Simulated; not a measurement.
Program: an electronic-structure code.

Input:

```yaml
crystal:
  periodic: [false, false, false]
  atoms:
    - { symbol: B, position_ang: [0.032019, 0.064138, 0.026662] }
    - { symbol: C, position_ang: [0.025741, -0.035953, 1.584459] }
    - { symbol: H, position_ang: [-0.952523, -0.516876, 1.871824] }
    - { symbol: H, position_ang: [0.907171, -0.5329, 2.087344] }
    - { symbol: H, position_ang: [-0.096182, 0.985854, 2.107643] }
    - { symbol: C, position_ang: [1.368637, -0.002956, -0.805468] }
    - { symbol: H, position_ang: [1.705823, -1.061474, -0.739983] }
    - { symbol: H, position_ang: [1.467854, 0.278714, -1.871745] }
    - { symbol: H, position_ang: [2.192754, 0.463414, -0.207847] }
    - { symbol: H, position_ang: [-1.027882, 0.191579, -0.572484] }
basis:
  gaussian: { orbitals: def2-SVP }
hamiltonian:
  xc: pbe
  dispersion: d4
md:
  timestep: 0.5
  n_steps: 25
  ensemble: nve
  temperature: 200.0
  initial_velocities: maxwell_boltzmann
  seed: 475620
  temperature_schedule: [{ n_steps: 10, end_temperature: 100.0 }]
```

Command:

```bash
$ dft run input.yaml --threads 1 --pin off --max-ram 2048MiB --backend cpu --events-out ev --progress --plain --runs-dir out
```

Problem. What happens when this is run?

Solution. The input was rejected before any iteration.

```
Error: invalid value for `md.temperature_schedule`: only applies to ensemble: nvt_langevin, nvt_nose_hoover or npt_langevin, whose set-point it moves — drop it or switch ensemble
```

The PBE-D4/def2-SVP dynamics run behind this (10 atoms in its input) lasted 0.02 s of wall time on one thread of Arm Neoverse V1. The host was shared with other jobs. The program was a development build.
